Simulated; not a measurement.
System: C₂H₂O, charge 0, singlet. C2H2O (SMILES C(=C)=O).
B3LYP-D3(BJ)/def2-TZVP minimum from the program:
```xyz
5

C      0.0091     0.0017    -1.2056
C     -0.0008    -0.0001     0.1027
H      0.0282     0.9401    -1.7377
H     -0.0018    -0.9351    -1.7406
O     -0.0096    -0.0018     1.2620
```
Charge 0, spin multiplicity 1.

Property: enthalpy of formation at 298 K (by atomisation, with harmonic B3LYP-D3(BJ) thermal terms and the atoms' measured values of the G2/97 table; no spin-orbit terms), in kcal/mol. Open shells are spin-unrestricted; no spin-orbit coupling. CBS(X,Y): correlation extrapolated as X^-3, Hartree-Fock from the larger set (Q,5: extrapolated as (X+1)exp(-9√X)). A bracket is a step between two methods taken in the basis named. Functionals run without relativity, which enters their misses. Double hybrids freeze cores in their MP2 part. '+ core + X2C': CCSD(T) terms for core correlation (cc-pwCVTZ) and scalar relativity (cc-pVTZ-DK). For partners of very few electrons the exact lower level stands in for a higher one.

Measured: -11.6 kcal/mol, -48.6 kJ/mol (Active Thermochemical Tables 1.112 (ions: stationary electron), as tabulated in the package chemicals); atomic spin-orbit terms, which the calculations lack, would raise the computed values.

Question: How far off this value is PBE/def2-TZVPD, in which direction, and which of these levels come nearer: PBE0/def2-TZVPD, wB97M-V/def2-TZVPD, B2PLYP/def2-TZVPD, CCSD(T)/CBS(cc-pVQZ,cc-pV5Z) + core + X2C?

Answer: PBE gives -36.3 kcal/mol, 24.7 kcal/mol below it. Errors of the others: PBE0/def2-TZVPD -4.6; wB97M-V/def2-TZVPD -2.2; B2PLYP/def2-TZVPD 2.4; CCSD(T)/CBS(cc-pVQZ,cc-pV5Z) + core + X2C 0.2; CCSD(T)/CBS(cc-pVQZ,cc-pV5Z) + [CCSDT(Q) - CCSD(T)]/cc-pVDZ + core + X2C -0.7 kcal/mol. Nearer than PBE: PBE0/def2-TZVPD, wB97M-V/def2-TZVPD, B2PLYP/def2-TZVPD, CCSD(T)/CBS(cc-pVQZ,cc-pV5Z) + core + X2C, CCSD(T)/CBS(cc-pVQZ,cc-pV5Z) + [CCSDT(Q) - CCSD(T)]/cc-pVDZ + core + X2C.
